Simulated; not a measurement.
# H3O4P: harmonic frequencies at the relaxed geometry in Python

At which frequencies does H3O4P vibrate? Aim: harmonic frequencies at the relaxed geometry, for H3O4P, run from a script.

All numbers are computed with the Python package of the program. Level of theory: PBE0/6-31G*.

### 1 The structure

Bond lengths: O1–P2 1.465 Å, P2–O3 1.588 Å, P2–O4 1.588 Å, P2–O5 1.588 Å, O3–H6 0.955 Å, O4–H7 0.955 Å, O5–H8 0.955 Å. Angles: O1–P2–O3 115.5°, O1–P2–O4 115.3°, O1–P2–O5 115.4°, O3–P2–O4 102.9°, O3–P2–O5 102.9°, O4–P2–O5 103.0°, P2–O3–H6 109.6°, P2–O4–H7 109.3°, P2–O5–H8 109.3°.

The script holds or builds the structure itself.

### 2 Script

File run_freq.py:

```python
"""Vibrations and zero-point energy of H3O4P."""

import argparse
import warnings

import dft
import numpy as np

parser = argparse.ArgumentParser(description="Vibrations and zero-point energy of H3O4P.")
parser.add_argument("--basis-set", default="6-31G*", help="Gaussian basis set")
parser.add_argument("--functional", default="pbe0", help="exchange-correlation functional")
args = parser.parse_args()

GEOMETRY = """
O    -1.26869    0.44154    0.86699
P    -0.10622    0.03545    0.07407
O     1.23913   -0.17368    0.89088
O     0.32635    1.05103   -1.06775
O    -0.26209   -1.33718   -0.70828
H     1.30115    0.48509    1.57889
H    -0.45439    1.44319   -1.45417
H    -0.77524   -1.94544   -0.18063
"""

warnings.simplefilter("ignore", dft.DeckWarning)

mol = dft.Crystal.molecule()
for line in GEOMETRY.strip().splitlines():
    symbol, *xyz = line.split()
    mol = mol.atom(symbol, [float(v) for v in xyz])

calc = (
    mol.calculation()
    .basis(gaussian=args.basis_set)
    .functional(args.functional)
)
symbols = [site.symbol for site in mol.cartesian_sites]
start = np.array([site.position_ang for site in mol.cartesian_sites], dtype=float)
rep = calc.relax(force_tolerance=0.003, max_steps=100).run(threads=1, pin="off").report
end = np.array(rep["positions_ang"])

print("final positions (A) and the move of each atom")
for symbol, xyz, old in zip(symbols, end, start):
    print(f"{symbol:2s} {xyz[0]:10.5f} {xyz[1]:10.5f} {xyz[2]:10.5f}   {np.linalg.norm(xyz - old):7.4f}")

# same settings at the minimum
minimum = dft.Crystal.molecule()
for symbol, place in zip(symbols, end):
    minimum = minimum.atom(symbol, place.tolist())
vibrating = (
    minimum.calculation()
    .basis(gaussian=args.basis_set)
    .functional(args.functional)
    .phonons(temperatures=(100, 500, 100))
)
vib = vibrating.run(threads=1, pin="off").report["vibrations"]
sums = vib["harmonic_sums"]
modes = [m["omega_inv_cm"] for m in sums["modes_at_gamma"] if m["rigid_motion"] == "no"]
print("frequencies (1/cm):", " ".join(f"{w:.0f}" for w in modes))
print("imaginary modes:", sum(w < 0 for w in modes), " zero-point energy:", round(sums["zero_point_energy_ev"], 4), "eV")
print("T (K)   F_vib (eV)   S_vib (meV/K)   C_vib (meV/K)")
for row in zip(sums["temperatures_k"], sums["vibrational_free_energy_ev"], vib["entropy_ev_per_k"], vib["heat_capacity_ev_per_k"]):
    print(f"{row[0]:6.1f} {row[1]:11.4f} {1000 * row[2]:13.4f} {1000 * row[3]:15.4f}")

# all hydrogen replaced by deuterium
heavier = vibrating.phonons(masses={"H": 2.014102}).run(threads=1, pin="off").report["vibrations"]["harmonic_sums"]
print("deuterated (1/cm):", " ".join(f"{m['omega_inv_cm']:.0f}" for m in heavier["modes_at_gamma"] if m["rigid_motion"] == "no"))
print("zero-point energy falls by", round(sums["zero_point_energy_ev"] - heavier["zero_point_energy_ev"], 4), "eV")
```

### 3 The run

Command:

```sh
$ python run_freq.py
```

Standard output:

```text
final positions (A) and the move of each atom
O    -1.29134    0.45280    0.88615    0.0317
P    -0.12349    0.04287    0.08522    0.0219
O     1.24833   -0.16894    0.88699    0.0111
O     0.32621    1.04889   -1.07909    0.0115
O    -0.25948   -1.34312   -0.70867    0.0065
H     1.32428    0.48045    1.60134    0.0326
H    -0.44980    1.46529   -1.48182    0.0357
H    -0.77472   -1.97824   -0.19012    0.0342
frequencies (1/cm): 145 148 311 372 372 451 451 457 838 947 947 1071 1080 1080 1345 3819 3819 3821
imaginary modes: 0  zero-point energy: 1.3311 eV
T (K)   F_vib (eV)   S_vib (meV/K)   C_vib (meV/K)
 100.0      1.3287        0.0864          0.1810
 200.0      1.3098        0.2985          0.4509
 300.0      1.2687        0.5221          0.6576
 400.0      1.2058        0.7342          0.8169
 500.0      1.1224        0.9297          0.9338
deuterated (1/cm): 111 113 233 336 336 428 435 436 764 800 800 877 973 973 1340 2779 2779 2783
zero-point energy falls by 0.2589 eV
```

Wall time 6.8 min (1 thread of Arm Neoverse N1, shared host); peak memory 0.25 GiB.

### 4 The runs side by side

The 3 runs, in the order started:

| run | kind of run | energy from run 2 (eV) | SCF cycles in all | CPU time (s) |
| --- | --- | --- | --- | --- |
| 1 | relaxation | 0.0000 | 63 | 38 |
| 2 | phonons | 0.0000 | 302 | 180 |
| 3 | phonons | 0.0000 | 302 | 180 |

### 5 How the relaxation of run 1 went

Step by step:

| step | energy from step 1 (eV) | largest force component (eV/Å) |
| --- | --- | --- |
| 1 | 0.0000 | 0.7282 |
| 2 | -0.0295 | 0.2862 |
| 3 | -0.0380 | 0.1514 |
| 4 | -0.0371 | 0.2746 |
| 5 | -0.0387 | 0.0734 |
| 6 | -0.0388 | 0.0021 |

Step 1 is the start. Step 4 was tried and not accepted.

Before: Bond lengths: O1–P2 1.465 Å, P2–O3 1.588 Å, P2–O4 1.588 Å, P2–O5 1.588 Å, O3–H6 0.955 Å, O4–H7 0.955 Å, O5–H8 0.955 Å. Angles: O1–P2–O3 115.5°, O1–P2–O4 115.3°, O1–P2–O5 115.4°, O3–P2–O4 102.9°, O3–P2–O5 102.9°, O4–P2–O5 103.0°, P2–O3–H6 109.6°, P2–O4–H7 109.3°, P2–O5–H8 109.3°.

After: Bond lengths: O1–P2 1.474 Å, P2–O3 1.603 Å, P2–O4 1.603 Å, P2–O5 1.603 Å, O3–H6 0.968 Å, O4–H7 0.968 Å, O5–H8 0.968 Å. Angles: O1–P2–O3 116.3°, O1–P2–O4 116.3°, O1–P2–O5 116.2°, O3–P2–O4 101.9°, O3–P2–O5 101.9°, O4–P2–O5 101.9°, P2–O3–H6 110.3°, P2–O4–H7 110.3°, P2–O5–H8 110.3°.

### 6 Vibrations

Frequencies (cm⁻¹; negative: imaginary): 145, 148, 311, 372, 372, 451, 451, 457, 838, 947, 947, 1071, 1080, 1080, 1345, 3819, 3819, 3821.

### 7 Outcome

```
         quantity      value
    runs compared          3
highest frequency  3821 cm⁻¹
  imaginary modes          0
zero-point energy   1.331 eV
```

In words: The dearest, run 2, took some 4.8 times as long as run 1. Run 1: The relaxation took 4 moves; the largest shift is 0.036 Å. All frequencies are real, so the geometry is a minimum. The values are harmonic; measured fundamentals also hold anharmonic shifts, mostly downward for stretches. The frequencies are harmonic and unscaled, in a modest basis. The result belongs to the one conformer reached from this start, and soft torsions count as harmonic oscillators.
